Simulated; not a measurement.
**Reading a saddle point**

A first-order saddle point of SiH2F2, singlet, PBE0-D4/def2-TZVP, with one imaginary mode of 1520i cm⁻¹:

```
5
angstrom
Si -0.2330 -0.2736 0.3794
H 0.7714 0.1458 -1.0025
H 0.6952 -0.9903 -0.5289
F -1.5939 0.2952 -0.2143
F 0.3603 0.8229 1.3663
```

Program: an electronic-structure code. Basis: def2-TZVPP and def2-QZVPP. Cores are frozen in the correlated methods. Extrapolation: Hartree–Fock as exp(−7.88 √X), correlation as X^−2.97.

Problem. Which contacts change along the imaginary mode, and what lies on either side? (A judgement: the text doesn't fix the answer.)

Solution. Computed: The step is SiH₂F₂ ([F][SiH2][F]) → SiF₂ + H₂, with the molecules in contact on both sides. Shortening one way: H2–H3; lengthening the same way: Si1–H2, Si1–H3.
```tsv
pair	one side (Å)	saddle (Å)	other side (Å)
H2–H3	2.48	1.23	0.75
Si1–H2	1.47	1.76	3.23
Si1–H3	1.47	1.48	3.28
```

Problem. Which side is lower, and how far does the saddle lie above each? (To be estimated.)

Solution. The calculation gives: The side with Si1–H2, Si1–H3 short is lower by 38.18 kcal/mol; the saddle lies 87.92 kcal/mol above it and 49.74 kcal/mol above the other (CCSD(T) at an estimated basis limit (MP2 extrapolated from triple and quadruple zeta, plus CCSD(T) − MP2 in triple zeta); electronic energies).

No T1 diagnostic of these runs exceeds 0.016. The restricted Hartree–Fock reference is unstable towards an unrestricted one at one or more of these structures. A large double-excitation amplitude points to some diradical character; no triplet was computed. The end structure is not quite a true minimum (one mode of 62i cm⁻¹).

Losses and insertions of silylenes and their heavier kin drive the gas-phase chemistry of silicon and germanium vapour deposition.

Labels in which every atom is bracketed show which atoms are joined, not bond orders.

For scale, one of the runs: CCSD(T)/def2-TZVPP, 132 basis functions, launched by `dft run in.yaml --threads 2 --pin off --events-out ev --progress --plain --max-ram 4352MiB`. Time: 6.5 s of wall clock on 2 CPU threads of an Intel Xeon 6975P-C; the host was shared. Peak host memory: 0.77 GiB.
